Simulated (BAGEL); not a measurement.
# [NH4]+ (ammonium) at NEVPT2(8,8)/def2-TZVPP (density fitting with cc-pvqz-jkfit)

What is the vertical singlet–triplet gap of [NH4]+ (ammonium) at NEVPT2(8,8)/def2-TZVPP (density fitting with cc-pvqz-jkfit)? 

Program for the calculation: BAGEL 1.2.2.

1 further run of the same task is left out (set aside as unsound or not needed). Runs told in other sessions of the task aren't counted.

## 1. The structure to begin with

[NH4]+ has 5 atoms, charge +1, and is taken as a singlet. As SMILES, `[NH4+]`. The coordinates come from a PBE0-D4/def2-TZVP relaxation.

Bond lengths: N1–H2 1.024 Å, N1–H3 1.024 Å, N1–H4 1.024 Å, N1–H5 1.024 Å. Angles: H2–N1–H3 109.5°, H2–N1–H4 109.5°, H2–N1–H5 109.5°, H3–N1–H4 109.5°, H3–N1–H5 109.5°, H4–N1–H5 109.5°.

## 2. The energy at NEVPT2(8,8)/def2-TZVPP (density fitting with cc-pvqz-jkfit)

job.json

```json
{ "bagel": [

{
  "title": "molecule",
  "basis": "tzvpp",
  "df_basis": "cc-pvqz-jkfit",
  "angstrom": true,
  "geometry": [
    { "atom": "N", "xyz": [       0.000010,       0.000010,       0.000000 ] },
    { "atom": "H", "xyz": [       0.453330,      -0.447860,       0.801010 ] },
    { "atom": "H", "xyz": [      -0.972430,       0.216180,       0.235210 ] },
    { "atom": "H", "xyz": [       0.023940,      -0.633460,      -0.803650 ] },
    { "atom": "H", "xyz": [       0.495160,       0.865130,      -0.232580 ] }
  ]
},

{
  "title": "hf",
  "charge": 1
},

{
  "title": "nevpt2",
  "nstate": 1,
  "nact": 8,
  "nclosed": 1,
  "charge": 1,
  "maxiter": 200,
  "natocc": true,
  "ncore": 1
},

{
  "title": "print",
  "file": "orbitals.molden",
  "orbitals": true
}

]}
```

Started as:

```bash
BAGEL_NUM_THREADS=1 BAGEL job.json > job.out
```

What it wrote:

```text
* using 1 threads per process

  ===============================================================
  ===============================================================

  *** Geometry ***

  { "atom" : "N", "xyz" : [      0.000019,      0.000019,      0.000000 ] },
  { "atom" : "H", "xyz" : [      0.856670,     -0.846333,      1.513690 ] },
  { "atom" : "H", "xyz" : [     -1.837626,      0.408521,      0.444482 ] },
  { "atom" : "H", "xyz" : [      0.045240,     -1.197066,     -1.518678 ] },
  { "atom" : "H", "xyz" : [      0.935717,      1.634859,     -0.439513 ] },

  Number of auxiliary basis functions:      310

  Since a DF basis is specified, we compute 2- and 3-index integrals:
    o Being stored without compression. Storage requirement is 0.019 GB

  Number of basis functions:       87
  Number of electrons      :       11

    * METHOD: MOLECULE                             0.09

  *** RHF ***

  === Nuclear Repulsion ===
    16.3752700781

      * DIIS with orbital gradients will be used.

  === RHF iteration (tzvpp) ===
      0        -56.49400404          0.02015909           0.01
      1        -56.55435233          0.00910670           0.01
      2        -56.56528091          0.00186538           0.01
      3        -56.56603425          0.00020228           0.01
      4        -56.56604313          0.00001488           0.01
      5        -56.56604318          0.00000237           0.01
      6        -56.56604318          0.00000011           0.01
      7        -56.56604318          0.00000002           0.01
      8        -56.56604318          0.00000000           0.01
    * SCF iteration converged.

    * Permanent dipole moment:
           (    0.000013,     0.000019,     0.000004) a.u.

    * METHOD: HF                                   0.16

    * freezing 1 orbital
  ---------------------------
      CASSCF calculation
  ---------------------------

    * nstate   :      1
    * nclosed  :      1
    * nact     :      8
    * nvirt    :     78
  === CASSCF iteration (tzvpp) ===

    * Using the second-order algorithm

      0  0       -56.57448481     1.81e-03      0.05

      1  0       -56.63169935     4.26e-03      0.16

      2  0       -56.66763825     1.12e-03      0.15

      3  0       -56.67155383     2.48e-04      0.17

      4  0       -56.67158885     5.81e-05      0.17

      5  0       -56.67158922     1.11e-05      0.18

      6  0       -56.67158923     2.09e-06      0.19

      7  0       -56.67158923     3.97e-07      0.19

      8  0       -56.67158923     7.80e-08      0.17

      9  0       -56.67158923     1.61e-08      0.16

     10  0       -56.67158923     3.58e-09      0.14

    * Second-order optimization converged. *

     guess   0:   closed 1111....             open ........

  === FCI iteration ===

      0  0       -56.56489022     7.96e-03      0.00
      1  0       -56.66306216     2.64e-03      0.00
      2  0       -56.67094215     7.65e-04      0.00
      3  0       -56.67153836     2.10e-04      0.00
      4  0       -56.67158656     5.12e-05      0.00
      5  0       -56.67158912     1.10e-05      0.00
      6  0       -56.67158923     1.76e-06      0.00
      7  0       -56.67158923     2.34e-07      0.00
      8  0       -56.67158923     3.84e-08      0.00
      9  0       -56.67158923     6.37e-09      0.00
     10  0       -56.67158923     1.02e-09      0.00
     11  0       -56.67158923     1.44e-10      0.00
     12  0 *     -56.67158923     2.00e-11      0.00

     * ci vector, state   0, <S^2> = 0.0000
       2222....    -0.9808397684
       22.2.2..     0.0614998813
       222.2...     0.0601617235
       2.22..2.     0.0549720609

  === DF-NEVPT2 calculation ===

    * 3-index integral transformation done
    * assembly done

      NEVPT2 correlation energy:   -0.1151367197      0.07

          (+0)      0.0000000000
          (+0)'     0.0000000000
          (+1)      0.0000000000
          (+1)'     0.0000000000
          (+2)      0.0000000000
          (-1)      0.0000000000
          (-1)'    -0.0292200454
          (-2)     -0.0859166743

      NEVPT2 total energy:        -56.7867259515

    * METHOD: NEVPT2                              11.20

    * METHOD: PRINT                                0.02

  ===============================================================
```

It took 12 s on 1 thread of Arm Neoverse V1, shared host; peak memory 0.56 GiB.

## 3. The triplet, same level

calc.json

```json
{ "bagel": [

{
  "title": "molecule",
  "basis": "tzvpp",
  "df_basis": "cc-pvqz-jkfit",
  "angstrom": true,
  "geometry": [
    { "atom": "N", "xyz": [       0.000010,       0.000010,       0.000000 ] },
    { "atom": "H", "xyz": [       0.453330,      -0.447860,       0.801010 ] },
    { "atom": "H", "xyz": [      -0.972430,       0.216180,       0.235210 ] },
    { "atom": "H", "xyz": [       0.023940,      -0.633460,      -0.803650 ] },
    { "atom": "H", "xyz": [       0.495160,       0.865130,      -0.232580 ] }
  ]
},

{ "title": "hf", "charge": 1 },

{ "title": "casscf", "nstate": 1, "nact": 8, "nclosed": 1, "charge": 1, "nspin": 2, "maxiter": 200, "natocc": true },

{
  "title": "nevpt2",
  "nstate": 1,
  "nact": 8,
  "nclosed": 1,
  "charge": 1,
  "nspin": 2,
  "maxiter": 200,
  "natocc": true,
  "ncore": 1
},

{ "title": "print", "file": "orbitals.molden", "orbitals": true }

]}
```

Started as:

```bash
BAGEL_NUM_THREADS=1 BAGEL calc.json > calc.out
```

What it wrote:

```text
* using 1 threads per process

  ===============================================================
  ===============================================================

  *** Geometry ***

  { "atom" : "N", "xyz" : [      0.000019,      0.000019,      0.000000 ] },
  { "atom" : "H", "xyz" : [      0.856670,     -0.846333,      1.513690 ] },
  { "atom" : "H", "xyz" : [     -1.837626,      0.408521,      0.444482 ] },
  { "atom" : "H", "xyz" : [      0.045240,     -1.197066,     -1.518678 ] },
  { "atom" : "H", "xyz" : [      0.935717,      1.634859,     -0.439513 ] },

  Number of auxiliary basis functions:      310

  Since a DF basis is specified, we compute 2- and 3-index integrals:
    o Being stored without compression. Storage requirement is 0.019 GB

  Number of basis functions:       87
  Number of electrons      :       11

    * METHOD: MOLECULE                             0.09

  *** RHF ***

  === Nuclear Repulsion ===
    16.3752700781

      * DIIS with orbital gradients will be used.

  === RHF iteration (tzvpp) ===
      0        -56.49400404          0.02015909           0.01
      1        -56.55435233          0.00910670           0.01
      2        -56.56528091          0.00186538           0.01
      3        -56.56603425          0.00020228           0.01
      4        -56.56604313          0.00001488           0.01
      5        -56.56604318          0.00000237           0.01
      6        -56.56604318          0.00000011           0.01
      7        -56.56604318          0.00000002           0.01
      8        -56.56604318          0.00000000           0.01
    * SCF iteration converged.

    * Permanent dipole moment:
           (    0.000013,     0.000019,     0.000004) a.u.

    * METHOD: HF                                   0.16

  ---------------------------
      CASSCF calculation
  ---------------------------

    * nstate   :      1
    * nclosed  :      1
    * nact     :      8
    * nvirt    :     78
  === CASSCF iteration (tzvpp) ===

    * Using the second-order algorithm

      0  0       -56.00347532     2.30e-02      0.07

      1  0       -56.06222588     3.80e-03      0.18

      2  0       -56.10226836     2.84e-03      0.17

      3  0       -56.10971324     1.22e-03      0.19

      4  0       -56.11089346     1.69e-03      0.20

      5  0       -56.11281480     2.05e-03      0.19

      6  0       -56.11600950     1.80e-03      0.17

      7  0       -56.11825065     1.29e-03      0.19

      8  0       -56.11918476     9.81e-04      0.22

      9  0       -56.11959704     7.60e-04      0.20

     10  0       -56.11979445     5.88e-04      0.23

     11  0       -56.11989619     4.54e-04      0.22

     12  0       -56.11995170     3.50e-04      0.23

     13  0       -56.11998314     2.70e-04      0.23

     14  0       -56.12000133     2.08e-04      0.23

     15  0       -56.12001198     1.61e-04      0.23

     16  0       -56.12001826     1.24e-04      0.23

     17  0       -56.12002197     9.55e-05      0.23

     18  0       -56.12002416     7.35e-05      0.20

     19  0       -56.12002546     5.66e-05      0.20

     20  0       -56.12002623     4.36e-05      0.20

     21  0       -56.12002669     3.36e-05      0.20

     22  0       -56.12002696     2.58e-05      0.20

     23  0       -56.12002712     1.99e-05      0.20

     24  0       -56.12002721     1.53e-05      0.21

     25  0       -56.12002727     1.18e-05      0.20

     26  0       -56.12002730     9.06e-06      0.19

     27  0       -56.12002732     6.97e-06      0.20

     28  0       -56.12002733     5.36e-06      0.20

     29  0       -56.12002734     4.12e-06      0.20

     30  0       -56.12002734     3.17e-06      0.20

     31  0       -56.12002735     2.44e-06      0.20

     32  0       -56.12002735     1.88e-06      0.20

     33  0       -56.12002735     1.44e-06      0.21

     34  0       -56.12002735     1.11e-06      0.19

     35  0       -56.12002735     8.55e-07      0.19

     36  0       -56.12002735     6.58e-07      0.22

     37  0       -56.12002735     5.06e-07      0.22

     38  0       -56.12002735     3.89e-07      0.23

     39  0       -56.12002735     2.99e-07      0.21

     40  0       -56.12002735     2.30e-07      0.21

     41  0       -56.12002735     1.77e-07      0.21

     42  0       -56.12002735     1.36e-07      0.18

     43  0       -56.12002735     1.05e-07      0.17

     44  0       -56.12002735     8.07e-08      0.17

     45  0       -56.12002735     6.21e-08      0.17

     46  0       -56.12002735     4.77e-08      0.16

     47  0       -56.12002735     3.67e-08      0.16

     48  0       -56.12002735     2.82e-08      0.16

     49  0       -56.12002735     2.17e-08      0.15

     50  0       -56.12002735     1.67e-08      0.15

     51  0       -56.12002735     1.28e-08      0.17

     52  0       -56.12002735     9.88e-09      0.17

    * Second-order optimization converged. *

     guess   0:   closed 111.....             open ...11...

  === FCI iteration ===

      0  0       -56.04901746     7.66e-03      0.00
      1  0       -56.11609315     2.00e-03      0.00
      2  0       -56.11982858     4.37e-04      0.00
      3  0       -56.12000872     1.29e-04      0.00
      4  0       -56.12002596     3.38e-05      0.00
      5  0       -56.12002716     1.10e-05      0.00
      6  0       -56.12002731     3.76e-06      0.00
      7  0       -56.12002734     2.07e-06      0.00
      8  0       -56.12002735     9.16e-07      0.00
      9  0       -56.12002735     4.04e-07      0.00
     10  0       -56.12002735     1.56e-07      0.00
     11  0       -56.12002735     5.52e-08      0.00
     12  0       -56.12002735     2.19e-08      0.00
     13  0       -56.12002735     2.20e-08      0.00
     14  0       -56.12002735     1.32e-08      0.00
     15  0       -56.12002735     3.72e-09      0.00
     16  0       -56.12002735     9.28e-10      0.00
     17  0       -56.12002735     2.75e-10      0.00
     18  0       -56.12002735     1.17e-10      0.00
     19  0 *     -56.12002735     6.10e-11      0.00

     * ci vector, state   0, <S^2> = 2.0000
       222aa...    -0.9854012289
       22.aa2..     0.0634371768
       2.2aa.2.     0.0634335526

    * METHOD: CASSCF                              10.38

    * freezing 1 orbital

  === DF-NEVPT2 calculation ===

    * 3-index integral transformation done
    * assembly done

      NEVPT2 correlation energy:   -0.1244478727      0.08

          (+0)      0.0000000000
          (+0)'     0.0000000000
          (+1)      0.0000000000
          (+1)'     0.0000000000
          (+2)      0.0000000000
          (-1)      0.0000000000
          (-1)'    -0.0534957018
          (-2)     -0.0709521710

      NEVPT2 total energy:        -56.2444752218

    * METHOD: NEVPT2                               9.18

    * METHOD: PRINT                                0.02

  ===============================================================
```

Wall time 20 s (1 thread of Arm Neoverse V1, shared host); peak memory 0.53 GiB.

## 4. What came out

Level: NEVPT2(8,8)/def2-TZVPP (density fitting with cc-pvqz-jkfit), 1 core orbital frozen.

| quantity | value |
| --- | --- |
| singlet: total energy | -56.78673 Eh |
| triplet: total energy | -56.24448 Eh |
| vertical energy of the triplet above the singlet | 14.755 eV |

**Reading.** At this shape the triplet lies 14.76 eV (340 kcal/mol) above the singlet.
